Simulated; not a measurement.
Solid iodine was calculated with RPBE (PAW).

Numerical settings: plane-wave cutoff 520 eV, 8×8×4 k mesh (along the axes of the cell as run), Fermi–Dirac smearing 0.01 eV, scalar-relativistic PAW data made under PBE.

Response to compression and expansion:

Shape and atoms are relaxed at each volume.

```tsv
V (Å³/atom)	P (GPa)	direct gap at Γ (eV)	c (Å)	a (Å)
65.587	0.04	1.210	9.934	10.571
66.953	0.02	1.212	9.941	10.764
68.319	0.00	1.221	9.941	10.931
69.686	-0.01	1.220	9.947	11.137
71.052	-0.02	1.225	9.946	11.331
```

The gap at Γ rises only slightly with volume, from 1.210 to 1.225 eV; the tiny dip at 69.686 Å³/atom is too small to read anything into.

Note: this is the molecular crystal (Cmce). RPBE has no dispersion term, so the molecules drift far apart: the relaxation started at 42.6 Å³/atom and ended at 68.3 Å³/atom, in a very shallow minimum. All the volumes in the table are thus those of a strongly overexpanded crystal, and the gaps belong to it, not to iodine at its real density.

Spin–orbit coupling is not included; with these elements it can move the gap by several tenths of an eV or more.

The program is an electronic-structure code.
